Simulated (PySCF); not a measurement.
Isomers of C3H2O, mass 54.011 u with the commonest isotopes. Level of theory: PySCF, PBE0-D3(BJ)/def2-SVP geometry optimisation, gas phase. One conformer each, none proved a minimum here; rigid rotors.

Problem. Order these by radius of gyration √(Σ m r²/M), smallest first.
A. `O=c1cc1` (cyclopropenone)
B. 2-propynal, `C#CC=O`
C. propadienal, `C=C=C=O`

Solution. A (1.218 Å), B (1.444 Å), C (1.511 Å).

Problem. Order these by rotational constant B, smallest first.
A. `C#CC=O` (2-propynal)
B. cyclopropenone (`O=C1C=C1`)
C. `C=C=C=O` (propadienal)

Solution. C (4155 MHz), A (4802 MHz), B (7844 MHz).

Problem. Order these by rotational constant C, largest first.
A. `O=C1C=C1` (cyclopropenone)
B. 2-propynal, `C#CC=O`
C. propadienal, `C(=C)=C=O`

Solution. A (6303 MHz), B (4487 MHz), C (4096 MHz).

```tsv
SMILES	point group	Ia (u·Å²)	Ib (u·Å²)	Ic (u·Å²)	κ	μa (D)	μb (D)	μc (D)
O=c1cc1	C2v	15.75	64.43	80.18	-0.88	3.96	0.00	0.00
C=C=C=O	C2v	1.75	121.63	123.38	-1.00	2.60	0.00	0.00
C#CC=O	Cs	7.38	105.25	112.63	-0.99	2.48	1.31	0.00
```

Run times: 3 timed runs behind this (PBE0-D3(BJ)/def2-SVP geometry optimisation; inputs of 6 atoms) took 4.5 to 9.8 s of wall time each, on one thread of Arm Neoverse V1 or Intel Xeon Platinum 8581C (where recorded). Some hosts were shared with other jobs.
